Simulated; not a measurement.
# Rock-salt CaO: band gap by level of theory

No measured value is used here.

```tsv
level (code)	value (eV)	cell (Å³/atom)
LDA	[?]	13.92
PBE	3.66 (indirect)	13.92
PBE-D4	3.65	13.82
rVV10	[?]	14.05
r²SCAN	4.20 (indirect)	13.92
PBE0	6.05 (indirect)	13.92
r²SCAN0	[?]	13.92
Hartree–Fock	13.97 (indirect)	13.92
G0W0@HSE06	6.89 ± 0.005 (indirect)	13.92
G0W0@PBE+SOC	6.11 ± 0.003	13.92
G0W0@PBE0	7.14 ± 0.006 (indirect)	13.92
```

### Question
Fill in the missing entries.

### Answer

- LDA, value (eV): 3.49 (indirect)
- rVV10, value (eV): 3.59
- r²SCAN0, value (eV): 6.43 (indirect)

Computed values are for a static lattice.  A ± on a computed value is a rough bar: the spread of its extrapolation, a floor set from checks against published values, or a statistical error. PBE-D4, rVV10: the gap is read on the k mesh or supercell of the run alone and can be too large. G0W0@HSE06, G0W0@PBE0: GW on a hybrid start was not checked against another program. Values are at the measured cell; PBE-D4 at the level's own equilibrium cell; rVV10 at the level's own equilibrium cell. Cutoffs and k meshes differ between the levels. The program's density-functional and Hartree–Fock values are scalar-relativistic unless marked +SOC, with PAW data made under PBE.
